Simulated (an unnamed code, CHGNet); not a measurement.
# How the equilibrium lattice constant a of cubic perovskite KNbO3 (cubic high-temperature phase) moves with the method

No measured value is used here.

Task: Put these levels in order of the equilibrium lattice constant a that they give for cubic perovskite KNbO3 (cubic high-temperature phase), smallest first: CHGNet-r²SCAN, LDA (unnamed code), PBEsol-D3(BJ) (unnamed code).

Result: LDA (3.954 Å), PBEsol-D3(BJ) (3.965 Å), CHGNet-r²SCAN (4.029 Å)

PBEsol-D3(BJ), LDA, CHGNet-r²SCAN: the relaxation could not lower the start's symmetry, so the cell can be a saddle point above a distorted one. The unnamed code's density-functional and Hartree–Fock values are scalar-relativistic unless marked +SOC, with PAW data made under PBE.

Machine-learned potentials (CHGNet-r²SCAN) are trained on DFT data: a solid inside that data is no test of them.
